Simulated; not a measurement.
# Tetradymite Sb₂Te₃: elastic constant C12 by level of theory

No measured value is used here.

Task: Put these levels in order of the elastic constant C12 that they give for tetradymite Sb₂Te₃, smallest first: LDA, PBE-D3(BJ), r²SCAN.

Result: r²SCAN (17.4 GPa), PBE-D3(BJ) (19.6 GPa), LDA (22.5 GPa)

Unless a cell is named, each level is at its own relaxed cell (LDA 30.72, PBE-D3(BJ) 31.48, r²SCAN 34.09 Å³/atom).

LDA: LDA has no dispersion term either, though it tends to give short spacings of layers, chains or molecules. r²SCAN: the cell comes from a level without a dispersion term, which matters for the spacing of layers, chains or molecules. PBE-D3(BJ): the dispersion coefficients are held fixed in the derivatives. Each level is taken at its own relaxed cell. Cutoffs differ between the levels. The program's density-functional and Hartree–Fock values are scalar-relativistic unless marked +SOC, with PAW data made under PBE.
